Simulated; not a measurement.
Two isomers of C2H2ClFO: A = `F[C@H]1O[C@@H]1Cl`, B = `O/C=C(/F)Cl`.

Isolated molecules relaxed with PBE0-D4/def2-TZVP; ΔE leaves out vibrations. CCSD(T)/CBS adds triple-zeta CCSD(T) − MP2 to the extrapolated MP2 energy (def2 sets, frozen cores). Functionals use def2-TZVPP. B3LYP here is the variant with VWN-RPA as its local correlation; programs differ in this. Each species was taken in one conformer, which may not be the lowest.

Which isomer does CCSD(T)/CBS put lower? Give the gap. (An estimate is asked.)

The program gave: B, by 6.2 kcal/mol.

Give E(B) − E(A) in kcal/mol with ωB97M-V, r2SCAN-D4, CCSD(T)/def2-TZVPP, HF/def2-TZVPP, LDA (SPW92), B3LYP, PBE-D4. (An estimate is asked.)

The calculation gave: ωB97M-V -5.1, r2SCAN-D4 -5.2, CCSD(T)/def2-TZVPP -5.1, HF/def2-TZVPP -5.4, LDA (SPW92) -6.2, B3LYP -7.5, PBE-D4 -5.5. None reverses the order clearly.

Does the order hold for the free energy at 298.15 K (harmonic terms from PBE0-D4)? (Best estimate.)

Computed: Yes: G(B) − G(A) = -6.9 kcal/mol, for one conformer each.

Largest T1 diagnostic: 0.012.

At CCSD(T), def2-SVP lies +1.9 kcal/mol from the extrapolated value and def2-TZVPP +1.1 kcal/mol. From PBE to PBE0 (25 % exact exchange), in def2-TZVPP and without D4, E(B) − E(A) moves by +1.0 kcal/mol.

Wall times of runs on species here (7 atoms): PBE-D4/def2-TZVPP single point (2 runs), 1.9 to 2.9 s each; r2SCAN-D4/def2-TZVPP single point (2 runs), 3.4 to 6 s each; wB97M-V/def2-TZVPP single point (2 runs), 7.5 to 13 s each; PBE0-D4/def2-TZVP vibrational analysis (2 runs), 95 s to 2.1 min each. They ran on 2 threads of Arm Neoverse V1 or Intel Xeon Platinum 8375C. The hosts were shared, and the program was a development build.
